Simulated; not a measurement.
The input, for the program:

```yaml
crystal:
  periodic: [false, false, false]
  atoms:
    - {symbol: Al, position_ang: [0.000000, -0.547459, 1.777961]}
    - {symbol: Mg, position_ang: [0.000000, -0.456247, -2.867144]}
    - {symbol: H, position_ang: [0.000000, 1.003706, 1.089183]}
basis:
  gaussian: {orbitals: 6-31G}
correlation: {method: fci, electrons: outside_noble_gas}
```

```sh
$ dft run in.yaml --threads 1 --pin off --events-out ev --progress --plain --max-ram 2393MiB
```

Log:

```
547 factors; integrals over basis functions are off by at most 2.0e-7 eV
mean field evaluation 1: about -12027.7989 eV, gradient 5.3e0 eV
mean field evaluation 2: about -12027.7995 eV, gradient 5.3e0 eV
mean field evaluation 4: about -12028.0274 eV, gradient 3.1e-1 eV
mean field evaluation 8: about -12028.0282 eV, gradient 2.2e-4 eV
mean field evaluation 16: about -12028.0282 eV, gradient 3.7e-2 eV
mean field -12028.02820815 eV, -442.0218837591 hartree, gradient 2.6e-6 eV, S^2 0.000000; 1 other end points of the search recorded, 0 dependent functions left out; unrestricted orbitals would lower it
10 core orbitals not correlated: weight in the atoms' cores, before any rotation towards them, 1.000 or more for the frozen orbitals, at most 0.000 for the correlated occupied ones
reference -12028.02820815 eV, -442.0218837591 hartree; 3, 3 occupied and 15, 15 virtual orbitals, 547 factors
state -12030.21040799 eV, -442.1020781242 hartree
Total energy: -12030.21040799 eV, -442.1020781242 hartree
```

Natural occupations: 1.9658 1.8943 1.8506 0.0537 0.0488 0.0476 0.0450 0.0418 0.0350 0.0077 0.0042 0.0029 0.0015 0.0005 0.0004 0.0002 0.0001 0.0001.

Ran on 1 thread of Intel Xeon Platinum 8488C, shared host: 1.2 s wall, 0.15 GiB peak host memory.
